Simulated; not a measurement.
Spin states of AlH, started from a rough parent molecule geometry. Each multiplicity (1, 3) was relaxed separately, from its own r2SCANh/def2-TZVP geometry; that of the singlet:

```xyz
2

Al     0.4714     0.1326    -0.6696
H     -0.4714    -0.1326     0.6696
```

Charge 0. Energies are electronic, without zero-point terms. Runs at multiplicity 5 are not shown (unconverged, doubtful or too high), so this orders the listed states alone. The multiplicity alone is fixed; the spatial state is the one that the search reached.

Task: Give the order of the spin states from frozen-core CCSD(T)/def2-TZVP (restricted for the singlet, unrestricted otherwise).

Result: Singlet < triplet. The singlet lies lowest; the triplet follows 42.9 kcal/mol above it.

```csv
state,ΔE (kcal/mol),<S²> of the reference,point group,bonding,Hessian
singlet,0.0,0.00,C∞v,same bonds,minimum
triplet,42.9,2.01,C∞v,same bonds,minimum
```

- singlet: Bonds (Å): Al1–H2 1.648.
- triplet: Distances (Å): Al1–H2 1.601.

singlet: The log notes that the restricted HF determinant, a minimum among restricted ones, is lowered by spin polarisation, as is common in HF with low-lying triplets, stretched bonds or diradicals.
